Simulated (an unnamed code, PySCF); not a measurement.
Smallest direct gap on the k points sampled of cubic BN at several levels of theory

No measured gap is used here.

```csv
level (code),value (eV),cell (Å³/atom)
LDA (unnamed code),___,5.91
PBE (unnamed code),8.83,5.91
PBEsol-D3(BJ) (unnamed code),8.85,5.80
r²SCAN (unnamed code),9.56,5.91
r²SCAN-D4 (unnamed code),9.62,5.85
dielectric-dependent PBE hybrid (unnamed code),10.99,5.91
Hartree–Fock (unnamed code),___,5.91
G0W0@PBE (PySCF),___,5.91
G0W0@PBE0 (PySCF),11.81 ± 0.1,5.91
```

Task: What belongs in the gaps?

Result: 
- LDA (unnamed code), value (eV): 8.69
- Hartree–Fock (unnamed code), value (eV): 19.40
- G0W0@PBE (PySCF), value (eV): 11.19 ± 0.08

At these levels the smallest gap is indirect and lower: LDA 4.36, PBE 4.47, PBEsol-D3(BJ) 4.31, r²SCAN 5.00, r²SCAN-D4 5.01, dielectric-dependent PBE hybrid 6.27, Hartree–Fock 13.72, G0W0@PBE 6.34, G0W0@PBE0 6.85 eV. Computed values are for a static lattice.  The dielectric-dependent PBE hybrid took an exact-exchange fraction of 0.217 (1/ε∞ as computed). A ± on a computed value is a rough bar: the spread of its extrapolation, a floor set from checks against published values, or a statistical error. Values are at the measured cell; PBEsol-D3(BJ) at the level's own relaxed cell; r²SCAN-D4 at the level's own equilibrium cell. Cutoffs and k meshes differ between the levels. The unnamed code's density-functional and Hartree–Fock values are scalar-relativistic unless marked +SOC, with PAW data made under PBE.
